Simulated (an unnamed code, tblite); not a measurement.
Forces on C₆H₁₁ at its PBE0-D4/def2-SVP geometry. The state is a doublet with charge 0.

The xTB rows come from tblite. The structure comes from a short search, and lower isomers may exist.

GFN1-xTB (tblite), largest force 0.69 eV/Å:

```xyz
17
positions Å, forces eV/Å
C    -0.496   -1.102    0.648    0.232   -0.263    0.596
C     0.328   -1.258   -0.626   -0.217   -0.324   -0.487
C    -0.342    1.413    0.479    0.248    0.355    0.291
C     0.615    1.232   -0.648    0.067    0.195   -0.141
C    -1.274    0.210    0.644   -0.594    0.022   -0.188
C     1.292   -0.084   -0.817    0.498    0.126    0.093
H    -0.921    2.343    0.354    0.048   -0.237   -0.063
H     0.886   -2.208   -0.614   -0.085    0.242    0.093
H    -1.186   -1.955    0.764    0.096    0.220   -0.133
H     2.107   -0.179   -0.064   -0.212    0.002   -0.135
H    -1.995    0.195   -0.192    0.182    0.024    0.149
H     1.015    2.112   -1.160   -0.166   -0.338    0.182
H     0.225    1.545    1.428   -0.126   -0.077   -0.204
H    -1.866    0.314    1.568    0.223   -0.040   -0.152
H     0.177   -1.127    1.525   -0.133    0.043   -0.217
H    -0.357   -1.306   -1.491    0.148    0.055    0.176
H     1.792   -0.144   -1.797   -0.207   -0.003    0.139
```

GFN2-xTB (tblite), largest force 0.57 eV/Å:

```
C 0.211 -0.190 0.487
C -0.217 -0.248 -0.385
C 0.270 0.254 0.085
C 0.083 0.133 -0.049
C -0.472 -0.013 -0.183
C 0.294 0.231 0.066
H 0.101 -0.279 -0.056
H -0.118 0.281 0.078
H 0.135 0.256 -0.126
H -0.235 0.006 -0.114
H 0.259 0.011 0.199
H -0.227 -0.464 0.250
H -0.113 -0.105 -0.210
H 0.236 -0.044 -0.203
H -0.168 0.075 -0.298
H 0.185 0.078 0.258
H -0.224 0.019 0.201
```

PBE-D4/def2-TZVP (unnamed code), largest force 0.25 eV/Å:

```
C 0.013 -0.126 0.162
C -0.039 -0.213 -0.130
C 0.066 0.176 -0.066
C 0.061 0.083 -0.019
C -0.249 -0.020 0.037
C 0.101 0.144 -0.093
H 0.007 -0.013 0.005
H 0.000 0.012 0.007
H 0.006 0.015 -0.010
H 0.023 -0.022 0.034
H 0.013 0.010 0.007
H -0.033 -0.046 0.012
H 0.010 -0.010 0.044
H 0.014 0.000 -0.004
H -0.001 0.004 -0.006
H 0.015 0.009 0.005
H -0.006 -0.002 0.015
```

Wall time with 17 atoms in the input: PBE-D4/def2-TZVP single point in the unnamed code, 7 s on 4 threads, on Arm Neoverse V1. The hosts were shared with other jobs. The unnamed code was a development build.
